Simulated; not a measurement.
CH₅Si (SMILES C[SiH2-]), charge -1, singlet, at the geometry of the source list (a gas-phase anion, which may not be bound at this level); CCSD(T)/cc-pVDZ run with an electronic-structure code.

The input:
Input:
```yaml
crystal:
  periodic: [false, false, false]
  atoms:
    - {symbol: C, position_ang: [0.00000000, 0.19874800, -0.78725300]}
    - {symbol: Si, position_ang: [0.00000000, 0.19874800, 1.09291600]}
    - {symbol: H, position_ang: [0.00000000, -0.82101400, -1.17915000]}
    - {symbol: H, position_ang: [-0.88314000, 0.70862900, -1.17915000]}
    - {symbol: H, position_ang: [0.88314000, 0.70862900, -1.17915000]}
    - {symbol: H, position_ang: [-1.20484400, -0.49686900, 1.61589500]}
    - {symbol: H, position_ang: [1.20484400, -0.49686900, 1.61589500]}
basis:
  gaussian:
    orbitals: cc-pVDZ
total_charge: -1
magnetization: {spin_polarized: false}
correlation: {method: ccsd_t, electrons: outside_noble_gas}
accuracy: high
```

Q: What does the program print? Leave out banner, timings and long lists.

A: 
```
Functional definition: HF
1339 factors; integrals over basis functions are off by at most 3.9e-9 eV
mean field evaluation 1: about -8968.7614 eV, gradient 1.6e1 eV
mean field evaluation 2: about -8968.7647 eV, gradient 1.6e1 eV
mean field evaluation 4: about -8969.9028 eV, gradient 2.0e0 eV
mean field evaluation 8: about -8969.9181 eV, gradient 1.2e-4 eV
mean field evaluation 16: about -8969.8979 eV, gradient 2.0e0 eV
mean field -8969.91811574 eV, -329.6384107245 hartree, gradient 9.8e-8 eV, S^2 0.000000; 0 other end points of the search recorded, 0 dependent functions left out
6 core orbitals not correlated
reference -8969.91811574 eV, -329.6384107245 hartree; 7, 7 occupied and 44, 44 virtual orbitals, 1339 factors
second order -7.18126054 eV of doubles, -0.00000000 eV of singles
cycle   1  -7.98620117 eV  change   -8.0e-1 eV  update   6.8e-2
cycle   2  -8.27823765 eV  change   -2.9e-1 eV  update   2.2e-2
cycle   3  -8.29505317 eV  change   -1.7e-2 eV  update   5.1e-3
cycle   4  -8.29439900 eV  change    6.5e-4 eV  update   1.6e-3
cycle   5  -8.29418732 eV  change    2.1e-4 eV  update   4.7e-4
cycle   6  -8.29415215 eV  change    3.5e-5 eV  update   1.8e-4
cycle   7  -8.29416440 eV  change   -1.2e-5 eV  update   7.8e-5
cycle   8  -8.29416750 eV  change   -3.1e-6 eV  update   3.1e-5
cycle   9  -8.29416138 eV  change    6.1e-6 eV  update   1.0e-5
cycle  10  -8.29416190 eV  change   -5.2e-7 eV  update   2.8e-6
cycle  11  -8.29416269 eV  change   -8.0e-7 eV  update   1.0e-6
cycle  12  -8.29416251 eV  change    1.9e-7 eV  update   3.3e-7
cycle  13  -8.29416249 eV  change    1.6e-8 eV  update   1.3e-7
cycle  14  -8.29416243 eV  change    6.3e-8 eV  update   6.0e-8
cycle  15  -8.29416238 eV  change    4.4e-8 eV  update   3.2e-8
cycle  16  -8.29416238 eV  change   4.5e-10 eV  update   2.2e-8
cycle  17  -8.29416205 eV  change    3.3e-7 eV  update   1.1e-7
cycle  18  -8.29416202 eV  change    3.8e-8 eV  update   3.3e-8
cycle  19  -8.29416201 eV  change    4.9e-9 eV  update   8.8e-9
cycle  20  -8.29416201 eV  change   -2.9e-9 eV  update   2.7e-9
cycle  21  -8.29416201 eV  change  -7.3e-10 eV  update  7.5e-10
perturbative correction -0.21305154 eV, -0.0078294996 hartree
Total energy: -8978.42532929 eV, -329.9510450561 hartree
```
